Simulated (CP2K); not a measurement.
# CH3BCl (SMILES C[B]Cl) at GFN2-xTB

What is the vertical ionisation energy of CH3BCl at GFN2-xTB? 

The calculation is run with CP2K 2026.2.

3 further runs of the same task are left out: 1 that didn't finish, 2 set aside as unsound or not needed.

## Step 1: The structure to begin with

CH3BCl has 6 atoms, charge 0, and is taken as a doublet. As SMILES, `C[B]Cl`. Geometry: relaxed at PBE0-D4/def2-TZVP.

Bond lengths: C1–B2 1.544 Å, B2–Cl3 1.727 Å, C1–H4 1.099 Å, C1–H5 1.095 Å, C1–H6 1.091 Å. Angles: C1–B2–Cl3 126.1°, B2–C1–H4 106.5°, B2–C1–H5 113.2°, B2–C1–H6 113.0°, H4–C1–H5 107.2°, H4–C1–H6 106.6°, H5–C1–H6 109.9°.

## Step 2: The energy at GFN2-xTB

Contents of gas.inp:

```
&FORCE_EVAL
 METHOD QUICKSTEP
 &DFT
  CHARGE 0
  MULTIPLICITY 2
  LSD T
  &QS
   METHOD XTB
   EPS_DEFAULT 1.0E-10
   &XTB
    GFN_TYPE TBLITE
    &TBLITE
     METHOD GFN2
    &END TBLITE
    CHECK_ATOMIC_CHARGES F
   &END XTB
  &END QS
  &POISSON
   PERIODIC NONE
   POISSON_SOLVER ANALYTIC
  &END POISSON
  &SCF
   SCF_GUESS ATOMIC
   EPS_SCF 1.0E-06
   MAX_SCF 150
   ADDED_MOS 2
   &DIAGONALIZATION
    ALGORITHM STANDARD
   &END DIAGONALIZATION
   &MIXING
    METHOD DIRECT_P_MIXING
    ALPHA 0.4
   &END MIXING
   &SMEAR ON
    METHOD FERMI_DIRAC
    ELECTRONIC_TEMPERATURE [K] 300
    FIXED_MAGNETIC_MOMENT 1.0
   &END SMEAR
  &END SCF
  &PRINT
   &MOMENTS
    PERIODIC F
    REFERENCE COM
    MAX_MOMENT 1
   &END MOMENTS
   &MO ON
    ENERGIES T
    OCCUPATION_NUMBERS T
    NDIGITS 6
    &EACH
     QS_SCF 0
    &END EACH
    ADD_LAST NUMERIC
   &END MO
   &HIRSHFELD OFF
   &END HIRSHFELD
  &END PRINT
 &END DFT
 &SUBSYS
  &CELL
   ABC [angstrom] 14.5 14.4 14.6
   PERIODIC NONE
  &END CELL
  &COORD
   UNIT bohr
   C     -0.5478316     0.6145389    -0.5903504
   B      0.3690635    -2.0021648     0.3169071
   Cl     2.7737400    -2.5619017     2.4524866
   H     -2.0286210     1.2126373     0.7383160
   H      0.9339027     2.0575338    -0.5474537
   H     -1.4210740     0.5582251    -2.4573999
  &END COORD
  &TOPOLOGY
   &CENTER_COORDINATES
   &END CENTER_COORDINATES
  &END TOPOLOGY
 &END SUBSYS
&END FORCE_EVAL
&GLOBAL
 PROJECT_NAME gas
 RUN_TYPE ENERGY
 PRINT_LEVEL MEDIUM
&END GLOBAL
```

Started as:

```
$ OMP_NUM_THREADS=1 cp2k.psmp -i gas.inp -o gas.out
```

The log of the run:

```text
CP2K| version string:                                       CP2K version 2026.2
[...]
 GLOBAL| Method name                                                        CP2K
[...]
 GLOBAL| Run type                                                         ENERGY
[...]
                             - Atoms:                                          6
[...]
                             - Spherical basis functions:                     20
[...]
 Number of electrons:                                                          9
[...]
  *** SCF run converged in    19 steps ***
[...]
  Fermi energy:                                                -0.29508978734041
[...]
 TB_DIPOLE| Moment [Debye]         -1.46076462       0.42902781      -1.16170268
 TB_DIPOLE| Derivative [a.u.]       0.00000000       0.00000000       0.00000000
[...]
 ENERGY| Total FORCE_EVAL ( QS ) energy [hartree]             -9.395067582362103
[...]
```

Run time: 1.2 s. Hardware: 1 thread of Intel Xeon at 2.70GHz, shared host; peak memory 0.19 GiB.

## Step 3: The singlet cation

Contents of gas.inp:

```
&GLOBAL
   PROJECT gas
   RUN_TYPE ENERGY
   PRINT_LEVEL MEDIUM
&END GLOBAL

&FORCE_EVAL
   METHOD Quickstep
   &DFT
      CHARGE 1
      &QS
         METHOD XTB
         EPS_DEFAULT 1.0E-10
         &XTB
            GFN_TYPE TBLITE
            &TBLITE
               METHOD GFN2
            &END TBLITE
            CHECK_ATOMIC_CHARGES F
         &END XTB
      &END QS
      &POISSON
         PERIODIC NONE
         POISSON_SOLVER ANALYTIC
      &END POISSON
      &SCF
         SCF_GUESS ATOMIC
         EPS_SCF 1.0E-06
         MAX_SCF 150
         ADDED_MOS 2
         &DIAGONALIZATION
            ALGORITHM STANDARD
         &END DIAGONALIZATION
         &MIXING
            METHOD DIRECT_P_MIXING
            ALPHA 0.4
         &END MIXING
         &SMEAR ON
            METHOD FERMI_DIRAC
            ELECTRONIC_TEMPERATURE [K] 300
         &END SMEAR
      &END SCF
      &PRINT
         &MOMENTS
            PERIODIC F
            REFERENCE COM
            MAX_MOMENT 1
         &END MOMENTS
         &MO ON
            ENERGIES T
            OCCUPATION_NUMBERS T
            NDIGITS 6
            &EACH
               QS_SCF 0
            &END EACH
            ADD_LAST NUMERIC
         &END MO
         &HIRSHFELD OFF
         &END HIRSHFELD
      &END PRINT
   &END DFT
   &SUBSYS
      &CELL
         ABC 14.5 14.4 14.6
         PERIODIC NONE
      &END CELL
      &COORD
         UNIT bohr
         C     -0.5478316     0.6145389    -0.5903504
         B      0.3690635    -2.0021648     0.3169071
         Cl     2.7737400    -2.5619017     2.4524866
         H     -2.0286210     1.2126373     0.7383160
         H      0.9339027     2.0575338    -0.5474537
         H     -1.4210740     0.5582251    -2.4573999
      &END COORD
      &TOPOLOGY
         &CENTER_COORDINATES
         &END CENTER_COORDINATES
      &END TOPOLOGY
   &END SUBSYS
&END FORCE_EVAL
```

Started as:

```
$ OMP_NUM_THREADS=1 cp2k.psmp gas.inp > gas.out
```

The log of the run:

```text
CP2K| version string:                                       CP2K version 2026.2
[...]
 GLOBAL| Method name                                                        CP2K
[...]
 GLOBAL| Run type                                                         ENERGY
[...]
                             - Atoms:                                          6
[...]
                             - Spherical basis functions:                     20
[...]
 Number of electrons:                                                         16
[...]
  *** SCF run converged in    22 steps ***
[...]
  Fermi energy:                                                -0.60286141691792
[...]
 TB_DIPOLE| Moment [Debye]         -2.95624080       2.33960568      -2.48634875
 TB_DIPOLE| Derivative [a.u.]       0.00000000       0.00000000       0.00000000
[...]
 ENERGY| Total FORCE_EVAL ( QS ) energy [hartree]             -8.955848041935219
[...]
```

Run time: 1.4 s. Hardware: 1 thread of Intel Xeon at 2.70GHz, shared host; peak memory 0.19 GiB.

## Step 4: Results

At GFN2-xTB:

| quantity | value |
| --- | --- |
| doublet CH3BCl: total energy | -9.39507 Eh |
| doublet CH3BCl: dipole moment (from atomic charges alone) | 1.92 D |
| doublet CH3BCl: HOMO energy (highest over α and β) | -8.39 eV |
| doublet CH3BCl: LUMO energy (lowest over α and β) | -7.50 eV |
| doublet CH3BCl: dispersion energy | -6.04 kJ/mol |
| singlet cation: total energy | -8.95585 Eh |
| singlet cation: HOMO energy | -18.52 eV |
| singlet cation: LUMO energy | -15.51 eV |
| singlet cation: HOMO–LUMO gap | 3.01 eV |
| singlet cation: dispersion energy | -4.76 kJ/mol |
| vertical ionisation energy (to the singlet cation) | 11.952 eV |

**Reading.** The vertical ionisation energy comes to 11.95 eV (276 kcal/mol). Only the singlet of the ionised species was computed; a triplet could lie lower. No empirical shift is applied, and without it xTB methods put this difference several eV too high. The dipole (doublet CH3BCl) comes from point charges on the atoms alone, without atomic dipoles, so it is partial.
